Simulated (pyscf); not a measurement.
A first-order saddle from PySCF, ωB97X-D3(BJ)/def2-SVP:

```xyz
7

O      0.4826    -2.7257    -0.3615
Ga     1.1947    -1.1393     0.0380
H     -0.4580    -2.8342    -0.1899
H      0.1205     0.1937    -0.4091
H      2.6605    -0.7174    -0.1402
H      0.5591    -0.4990     1.5602
H      0.1534     0.0281     0.6807
```
Charge 0, spin multiplicity 1.

Surface: singlet, charge 0. Lowest wavenumbers (cm⁻¹): 1597i, 126, 373, 514, 606.

### Question
What reaction is this the transition state of?

### Answer
HO–GaH₂ + hydrogen (H₂) <-> HO–GaH₂ + hydrogen (H₂), a four-centre exchange read from left to right: Ga–H, H–H broken and Ga–H, H–H formed. At ωB97M-D3(BJ)/def2-TZVP it lies +36.4 kcal/mol from the left side and +36.4 kcal/mol from the right (each side as separated species at their lowest minima found). At the saddle there is also a short Ga–H contact that neither side keeps. The same reactants have a lower exit, to GaH₃ + H₂O (barrier +22.1 kcal/mol at ωB97M-D3(BJ)/def2-TZVP, against +36.4 kcal/mol here). This is the saddle that the search found; another between the same sides may lie lower. Elements up to Kr have no core potential and no relativistic terms here.
